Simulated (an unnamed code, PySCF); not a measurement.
Wanted: the gas-phase enthalpy of formation of CC(C)CCO at 298 K. Reaction (SMILES): CC(C)CCO + 4 C (CH4) → 4 CC (C2H6) [ethane] + CO (CH4O); bond separation energy.

Geometries: B3LYP-D3(BJ)/def2-TZVP minima from the unnamed code, one conformer each, not searched for the lowest. Valence correlation only, unless marked. UHF or UKS for open shells. Spin-orbit coupling is left out. Non-relativistic. Basis-set limits of correlation are two-point, X^-3; Hartree-Fock from the larger set. The bracket is a focal-point correction in the basis named. Thermal terms are rigid-rotor harmonic-oscillator values from B3LYP-D3(BJ) frequencies (PySCF) at 298.15 K and 1 atm. 1 Eh = 627.5095 kcal/mol. PBE is always shown; the other two functionals were drawn at random. The atomisation route leaves out scalar relativity and anharmonic zero-point terms, the atoms' spin-orbit terms, and in the frozen-core level the core correlation. Atomic data: G2/97 table in ASE.

Tabulated enthalpies of formation of the partners: C (CH4) -17.8 kcal/mol, ATcT 1.112; CC (C2H6) -20.0 kcal/mol, ATcT 1.112; CO (CH4O) -48.0 kcal/mol, ATcT 1.112. G2/97 and CRC values are older and not checked against later work.

```tsv
level	computed ΔH of the reaction (kcal/mol)	ΔHf by atomisation and measured atoms (kcal/mol)
PBE/def2-TZVPD (unnamed code)	10.2	-90.3
r2SCAN-D4/def2-TZVPD (unnamed code + dftd4)	14.0	-69.7
wB97X-V/def2-TZVPD (unnamed code)	12.9	-69.7
RI-MP2/CBS(cc-pVTZ,cc-pVQZ)+[CCSD(T)-MP2]/cc-pVTZ (unnamed code)	14.5	-71.6
```

Task: Derive ΔHf from the reaction at each level, and compare how far the levels part by the two routes.

Result: 
The partners sum to -56.8 kcal/mol (products minus other reactants), so ΔHf = (-56.8 - ΔH):
- PBE/def2-TZVPD: -67.0; errors +4.9 by the reaction, -18.4 by atomisation
- r2SCAN-D4/def2-TZVPD: -70.8; errors +1.1 by the reaction, +2.2 by atomisation
- wB97X-V/def2-TZVPD: -69.7; errors +2.2 by the reaction, +2.2 by atomisation
- RI-MP2/CBS(cc-pVTZ,cc-pVQZ)+[CCSD(T)-MP2]/cc-pVTZ: -71.3; errors +0.6 by the reaction, +0.3 by atomisation
All levels span 4.3 kcal/mol by the reaction and 20.6 by atomisation; without PBE they span 1.6 and 1.9. The errors are against the measured -71.9 kcal/mol (CRC Handbook).
